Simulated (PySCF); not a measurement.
Gas-phase reaction: 2 AlCl + 2 H₂O₂ → AlHCl₂ + AlH₃ + 2 O₂

Method: PySCF energies plus ideal-gas RRHO corrections (1 bar). S°(298 K) at PBE0/def2-TZVP differs from the NASA 1993 table for H₂O₂ (-8 J/mol/K); whether the harmonic model or the table's entry is off was not settled. † marks an energy on the PBE0/def2-TZVP geometry and frequencies; other levels use their own. CCSD(T) freezes the core. 6-31G* has spherical d functions here. Open shells (unrestricted): O₂ (multiplicity 3); the rest are closed-shell singlets. B3LYP is the form with VWN-RPA correlation. No R ln 2 is added for the mirror-image form of H₂O₂. AlHCl₂, AlH₃: computed as isolated molecules; such fragments, hydroxides, amides, oligomers or adducts are transient or little studied in the gas. CCSD(T) isn't extrapolated to the basis-set limit; its ΔH°(298 K) is 54.3 kJ in def2-SVP and 124.2 kJ in def2-TZVPP. The harmonic model lacks anharmonicity and excited electronic states, which grow with temperature; levels with a mode under 35 cm⁻¹ are left out. Internal rotation in H₂O₂ is treated as a harmonic vibration of one conformer, which makes the entropy rough.

| level | ΔE electronic, kJ | ΔH°(298 K), kJ | ΔS°(298 K), J/K | ΔG°(1200 K), kJ |
|---|---|---|---|---|
| B3LYP/6-31G* | 90 | 42 | -5 | 40 |
| CCSD(T)/def2-SVP† | 105 | 54 | -3 | 49 |
| CCSD(T)/def2-TZVPP† | 175 | 124 | -3 | 119 |
| M06-2X/def2-TZVP† | 191 | 140 | -3 | 135 |
| r2SCAN/def2-TZVP† | 76 | 25 | -3 | 20 |
ΔH° is lowest at r2SCAN/def2-TZVP† and highest at M06-2X/def2-TZVP†. No reference value is set beside these.
